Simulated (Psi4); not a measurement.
# UDSD-PBEP86/def2-TZVPPD (density fitting for correlation) run of N2H (dinitrogen monohydride)

What is the vertical doublet–quartet gap of N2H (dinitrogen monohydride) at UDSD-PBEP86/def2-TZVPPD (density fitting for correlation)? 

The results are computed with Psi4 1.11.

13 further runs of the same task are left out: 11 that didn't finish, 2 set aside as unsound or not needed.

## (1) The system as given

N2H: 3 atoms, total charge 0, spin state doublet. As SMILES, `[N]=N`. The coordinates come from a PBE0-D4/def2-TZVP relaxation.

Bond lengths: N1–N2 1.165 Å, N2–H3 1.057 Å. Angles: N1–N2–H3 117.5°.

## (2) A single-point energy at UDSD-PBEP86/def2-TZVPPD (density fitting for correlation)

File job.py:

```python
import psi4

psi4.set_memory('1600 MB')
psi4.set_num_threads(1)
psi4.set_output_file('psi4.out', False)

m = psi4.geometry("""
0 2
N      1.34270710    -1.14653463     0.61639087
N     -0.50769382    -0.41141227    -0.32144241
H     -0.83501328     1.55794691    -0.29494845
units au
symmetry c1
no_reorient
no_com
""")

options = {'reference': 'uks', 'puream': True, 'e_convergence': 1e-09, 'd_convergence': 1e-08, 'scf_type': 'pk', 'dft_radial_points': 99, 'dft_spherical_points': 590, 'num_frozen_docc': 2, 'maxiter': 100}
psi4.set_options(options)

E, wfn = psi4.energy("dsd-pbep86/def2-TZVPPD", molecule=m, return_wfn=True)
print(f'total energy {E:.8f} hartree = {E * 27.211386:.5f} eV')
for k, v in sorted(psi4.core.scalar_variables().items()):
    print(f'{k:45s} {v:18.10f}')
```

On the command line:

```
$ python job.py
```

psi4.out:

```text
[...]
  Running in c1 symmetry.
[...]
  Nuclear repulsion =   27.719687070139450
[...]
  Multiplicity = 2
[...]
  Nalpha       = 8
  Nbeta        = 7
[...]
    Number of basis functions: 91
[...]
   @UKS iter   1:  -109.66510630436032   -6.24039e-01   2.70637e-03 ADIIS/DIIS
[...]
   @UKS iter  16:  -109.70154279257136   -1.84741e-12   6.54647e-09 DIIS
[...]
   @S^2 Observed:                7.731434108E-01
[...]
    Orbital Energies [Eh]
    ---------------------
    Alpha Occupied:
       1A    -15.219194     2A    -15.213080     3A     -1.313407
       4A     -0.838076     5A     -0.643603     6A     -0.569352
       7A     -0.529402     8A     -0.333638
    Alpha Virtual:
       9A      0.057461    10A      0.069946    11A      0.127467
      12A      0.153618    13A      0.180498    14A      0.205902
      15A      0.265677    16A      0.317562    17A      0.333830
      18A      0.340493    19A      0.370188    20A      0.380427
      21A      0.397675    22A      0.464877    23A      0.465023
      24A      0.497721    25A      0.506056    26A      0.547638
[...]
  @UKS Final Energy:  -109.70154279257136
   => Energetics <=
    Nuclear Repulsion Energy =             27.7196870701394502
    One-Electron Energy =                -203.2552581079952461
    Two-Electron Energy =                  69.8401076427008860
    DFT Exchange-Correlation Energy =      -4.0060793974164577
    Empirical Dispersion Energy =           0.0000000000000000
    VV10 Nonlocal Energy =                  0.0000000000000000
    Total Energy =                       -109.7015427925713595
[...]
 Multipole Moments:
 ------------------------------------------------------------------------------------
     Multipole            Electronic (a.u.)      Nuclear  (a.u.)        Total (a.u.)
 ------------------------------------------------------------------------------------
 L = 1.  Multiply by 2.5417464519 to convert [e a0] to [Debye]
 Dipole X            :         -5.2706928            5.0100797           -0.2606131
 Dipole Y            :         10.0524355           -9.3476814            0.7047541
 Dipole Z            :         -1.8388907            1.7696908           -0.0691999
 Magnitude           :                                                    0.7545768
[...]
```

Standard output:

```text
total energy -109.89754557 hartree = -2990.46453 eV
CURRENT ENERGY                                   -109.8975455721
CURRENT REFERENCE ENERGY                         -109.7015427926
DD SOLVATION ENERGY                                 0.0000000000
DFT FUNCTIONAL TOTAL ENERGY                      -109.7015427926
DFT TOTAL ENERGY                                 -109.8975455721
DFT VV10 ENERGY                                     0.0000000000
DFT XC ENERGY                                      -4.0060793974
DOUBLE-HYBRID CORRECTION ENERGY                    -0.1960027795
DSD-PBEP86 DOUBLE-HYBRID CORRECTION ENERGY         -0.1960027795
DSD-PBEP86 TOTAL ENERGY                          -109.8975455721
GRID ELECTRONS ALPHA                                7.9999999988
GRID ELECTRONS BETA                                 6.9999999992
GRID ELECTRONS TOTAL                               14.9999999979
NUCLEAR REPULSION ENERGY                           27.7196870701
ONE-ELECTRON ENERGY                              -203.2552581080
PCM POLARIZATION ENERGY                             0.0000000000
PE ENERGY                                           0.0000000000
SCF ITERATION ENERGY                             -109.7015427926
SCF ITERATIONS                                     16.0000000000
SCF TOTAL ENERGY                                 -109.7015427926
TWO-ELECTRON ENERGY                                69.8401076427
XC GRID RADIAL POINTS                              99.0000000000
XC GRID SPHERICAL POINTS                          590.0000000000
XC GRID TOTAL POINTS                           170778.0000000000
```

It took 20 s on 1 thread of AMD EPYC 7R43 (Zen 3), shared host; peak memory 0.76 GiB.

## (3) The quartet

File calc.dat:

```
memory 1600 MB

molecule molecule1 {
  0 4
  N      1.34270710    -1.14653463     0.61639087
  N     -0.50769382    -0.41141227    -0.32144241
  H     -0.83501328     1.55794691    -0.29494845
  units bohr
  symmetry c1
  no_reorient
  no_com
}

set {
  basis def2-TZVPPD
  reference uks
  puream true
  e_convergence 1e-09
  d_convergence 1e-08
  scf_type pk
  dft_radial_points 99
  dft_spherical_points 590
  num_frozen_docc 2
  maxiter 100
}

E, wfn = energy("dsd-pbep86", return_wfn=True)
print_variables()
```

On the command line:

```
$ psi4 -n 1 calc.dat calc.out
```

calc.out:

```text
[...]
  Running in c1 symmetry.
[...]
  Nuclear repulsion =   27.719687070139450
[...]
  Multiplicity = 4
[...]
  Nalpha       = 9
  Nbeta        = 6
[...]
    Number of basis functions: 91
[...]
   @UKS iter   1:  -109.44299940829207   -4.01932e-01   3.16673e-03 ADIIS/DIIS
[...]
   @UKS iter  19:  -109.49925244613749   -1.90141e-11   6.39328e-09 DIIS
[...]
   @S^2 Observed:                3.767400716E+00
[...]
    Orbital Energies [Eh]
    ---------------------
    Alpha Occupied:
       1A    -15.230694     2A    -15.184333     3A     -1.350656
       4A     -0.888388     5A     -0.682591     6A     -0.625033
       7A     -0.617919     8A     -0.362416     9A     -0.282754
    Alpha Virtual:
      10A      0.066653    11A      0.127977    12A      0.143044
      13A      0.176157    14A      0.205809    15A      0.263479
      16A      0.315546    17A      0.323695    18A      0.328650
      19A      0.352710    20A      0.376014    21A      0.397292
      22A      0.460508    23A      0.461383    24A      0.489757
      25A      0.495738    26A      0.525984    27A      0.580082
[...]
  @UKS Final Energy:  -109.49925244613749
   => Energetics <=
    Nuclear Repulsion Energy =             27.7196870701394502
    One-Electron Energy =                -203.0804750312036049
    Two-Electron Energy =                  69.8885659133505754
    DFT Exchange-Correlation Energy =      -4.0270303984239160
    Empirical Dispersion Energy =           0.0000000000000000
    VV10 Nonlocal Energy =                  0.0000000000000000
    Total Energy =                       -109.4992524461374899
[...]
 Multipole Moments:
 ------------------------------------------------------------------------------------
     Multipole            Electronic (a.u.)      Nuclear  (a.u.)        Total (a.u.)
 ------------------------------------------------------------------------------------
 L = 1.  Multiply by 2.5417464519 to convert [e a0] to [Debye]
 Dipole X            :         -5.5582181            5.0100797           -0.5481385
 Dipole Y            :          9.7648128           -9.3476814            0.4171314
 Dipole Z            :         -2.0266483            1.7696908           -0.2569575
 Magnitude           :                                                    0.7351745
[...]
```

Run time: 23 s. Hardware: 1 thread of AMD EPYC 7R43 (Zen 3), shared host; peak memory 0.76 GiB.

## (4) Outcome

At UDSD-PBEP86/def2-TZVPPD (density fitting for correlation), 2 core orbitals frozen:

```
                                                         quantity          value
                                            doublet: total energy  -109.89755 Eh
doublet: HOMO energy (SCF part's orbitals) (highest over α and β)       -9.08 eV
 doublet: LUMO energy (SCF part's orbitals) (lowest over α and β)        1.28 eV
                                                    doublet: ⟨S²⟩          0.773
                                            quartet: total energy  -109.66349 Eh
quartet: HOMO energy (SCF part's orbitals) (highest over α and β)       -7.69 eV
 quartet: LUMO energy (SCF part's orbitals) (lowest over α and β)       -3.51 eV
                                                    quartet: ⟨S²⟩          3.767
                 vertical energy of the quartet above the doublet       6.369 eV
```

In words: At this shape the quartet lies 6.37 eV (147 kcal/mol) above the doublet.
